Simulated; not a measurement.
C4H8O (`C=COCC`). Total charge 0; spin multiplicity 1.

| atom | x (Å) | y (Å) | z (Å) |
| --- | --- | --- | --- |
| C1 | 1.953 | -0.441 | -0.955 |
| C2 | 1.555 | -0.506 | 0.313 |
| O3 | 0.344 | -0.220 | 0.819 |
| C4 | -0.645 | 0.207 | -0.098 |
| C5 | -1.914 | 0.470 | 0.668 |
| H6 | 2.973 | -0.710 | -1.192 |
| H7 | 1.312 | -0.132 | -1.769 |
| H8 | 2.227 | -0.821 | 1.105 |
| H9 | -0.297 | 1.111 | -0.613 |
| H10 | -0.794 | -0.571 | -0.858 |
| H11 | -2.256 | -0.435 | 1.174 |
| H12 | -1.758 | 1.246 | 1.420 |
| H13 | -2.700 | 0.803 | -0.013 |

Task: Give the diagnostics of a CCSD(T)/def2-TZVPP run (frozen core). (Estimate.)

Result: The calculation gave: T1 = 0.0118, largest single amplitude 0.022, largest double 0.086, (T) share of the correlation energy 3.9 %, 9 CCSD cycles. The RHF solution is stable towards an unrestricted one. T1 lies under the customary mark of 0.02 for closed shells.
